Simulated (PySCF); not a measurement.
Predicted microwave data (PBE0-D3(BJ)/def2-SVP geometry optimisation, gas phase (PySCF 2.14.0)) for one isomer of C4H6F2:

- Rotational constants: A = 7180, B = 2303, C = 1855 MHz
- Dipole components: |μa| = 2.12 D, |μb| = 0.70 D, |μc| = 0.91 D
- Inertial defect: -17.48 u·Å²
- κ: -0.83

**Question.** Which candidate fits, each taken in the one conformer that was computed?
A. `[F:1][CH2:2][C:3]1([F:4])[CH2:5][CH2:6]1` with F1–C2–C3–F4 180°
B. `[CH3:1]/[CH:2]=[CH:3]\[CH:4]([F:5])[F:6]` with C2–C3–C4–F5 -54°
C. `[CH2:1]=[CH:2][CH2:3][CH:4]([F:5])[F:6]` with C1–C2–C3–C4 -122°, C2–C3–C4–F5 -60°

**Answer.** B. It is C/C=C\C(F)F, an asymmetric top, point group C1. The candidates at the same level (rigid rotor, commonest isotopes):

```
     SMILES  A (MHz)  B (MHz)  C (MHz)  μa (D)  μb (D)  μc (D)  Δ (u·Å²)  point group                        rotor
 FCC1(F)CC1     5351     3162     2400    0.06    0.11    0.00    -43.70           Cs               asymmetric top
  C=CCC(F)F     8086     1950     1676    1.69    0.63    0.47    -20.05           C1  near-prolate asymmetric top
C/C=C\C(F)F     7180     2303     1855    2.12    0.70    0.91    -17.48           C1               asymmetric top
```

`FCC1(F)CC1` has B 37 % too high; `C=CCC(F)F` has B 15 % too low. No structure here is proved a minimum.

Run times: 3 timed runs behind this (PBE0-D3(BJ)/def2-SVP geometry optimisation; inputs of 12 atoms) took 33 to 87 s of wall time each, on one thread of Arm Neoverse N1 or Arm Neoverse V1 (where recorded). Some hosts were shared with other jobs, which can slow a run.
